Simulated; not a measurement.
# Molecular dynamics of ClH4NSi

Input:

```yaml
crystal:
  periodic: [false, false, false]
  atoms:
    - { symbol: Si, position_ang: [-0.054451, -0.027432, -0.034261] }
    - { symbol: Cl, position_ang: [0.348323, -0.170911, 2.022049] }
    - { symbol: H, position_ang: [1.269925, 0.127437, -0.684848] }
    - { symbol: H, position_ang: [-0.940459, 1.153605, -0.18102] }
    - { symbol: "N", position_ang: [-0.841937, -1.39378, -0.709328] }
    - { symbol: H, position_ang: [-1.825045, -1.56457, -0.544102] }
    - { symbol: H, position_ang: [-0.338556, -2.253848, -0.88229] }
basis:
  gaussian: { orbitals: def2-SVPD }
hamiltonian:
  xc: pbe0
  dispersion: d4
md:
  timestep: 1.0
  n_steps: 100
  ensemble: nvt_langevin
  temperature: 100.0
  initial_velocities: maxwell_boltzmann
  seed: 148586
  friction: 0.005
```

Command:

```bash
$ dft run input.yaml --threads 2 --pin off --max-ram 3072MiB --backend cpu --events-out ev --progress --plain --runs-dir out
```

It starts from a relaxed structure.

Output, in part (step lines, the closing report, with atoms numbered from 0):

```
md step     0: t =     0.00 fs  T =    85.7 K  F+E_penalty+E_count = -21941.28649438 eV  E_kin = 0.077556 eV  (25 SCF iters)
[... lines left out ...]
Total energy: -21941.23090641 eV, -806.3253635100 hartree
Atom 0 at    -0.157627    -0.104570    -0.041177 Å, force     0.266225    -0.065706     0.200558 eV/Å
Atom 1 at     0.303862    -0.229571     2.015206 Å, force    -0.054570     0.125061    -0.149758 eV/Å
Atom 2 at     1.152114     0.166170    -0.696449 Å, force    -0.087285    -0.285531    -0.047628 eV/Å
Atom 3 at    -1.062776     1.026624    -0.271449 Å, force    -0.259812     0.277229     0.148539 eV/Å
Atom 4 at    -0.973147    -1.509289    -0.599232 Å, force     0.453727     0.404613    -0.208837 eV/Å
Atom 5 at    -1.921301    -1.636852    -0.314534 Å, force    -0.753452     0.044825     0.128577 eV/Å
Atom 6 at    -0.523382    -2.401609    -0.624464 Å, force     0.435166    -0.500490    -0.071450 eV/Å
Dipole moment:    -0.185930    -0.233777    -0.288165 e Å
```

The steps, from the saved trajectory:

| time (fs) | T (K) | potential energy less start (eV) |
| --- | --- | --- |
| 0 | 86 | 0.000 |
| 3 | 58 | 0.032 |
| 6 | 48 | 0.041 |
| 9 | 31 | 0.057 |
| 12 | 31 | 0.060 |
| 15 | 47 | 0.045 |
| 18 | 70 | 0.034 |
| 21 | 79 | 0.016 |
| 24 | 49 | 0.049 |
| 27 | 46 | 0.052 |
| 30 | 41 | 0.057 |
| 33 | 35 | 0.069 |
| 36 | 76 | 0.035 |
| 39 | 66 | 0.035 |
| 42 | 72 | 0.030 |
| 45 | 61 | 0.034 |
| 48 | 41 | 0.052 |
| 51 | 41 | 0.057 |
| 54 | 55 | 0.048 |
| 57 | 73 | 0.041 |
| 60 | 83 | 0.033 |
| 63 | 87 | 0.027 |
| 66 | 59 | 0.039 |
| 69 | 53 | 0.046 |
| 72 | 66 | 0.032 |
| 75 | 54 | 0.050 |
| 78 | 47 | 0.050 |
| 81 | 58 | 0.038 |
| 84 | 60 | 0.051 |
| 87 | 71 | 0.039 |
| 90 | 77 | 0.032 |
| 93 | 80 | 0.040 |
| 96 | 80 | 0.051 |
| 99 | 86 | 0.046 |

All steps were run. The mean temperature of the second half is 33 % below the set value. A run of 0.1 ps of so small a system gives no equilibrium averages.

The same pairs are bonded in the first frame and the last. Pairs count as bonded within 1.25 times the sum of covalent radii (0.12 Å more for H–H).

Last frame:

```xyz
7
Properties=species:S:1:pos:R:3
Si -0.158 -0.105 -0.041
Cl 0.304 -0.230 2.015
H 1.152 0.166 -0.696
H -1.063 1.027 -0.271
N -0.973 -1.509 -0.599
H -1.921 -1.637 -0.315
H -0.523 -2.402 -0.625
```

Time of the run: 4.8 min on 2 threads of Intel(R) Xeon(R) Platinum 8259CL CPU @ 2.50GHz (Skylake/Cascade Lake), with other jobs on the host, peak memory 0.21 GiB.
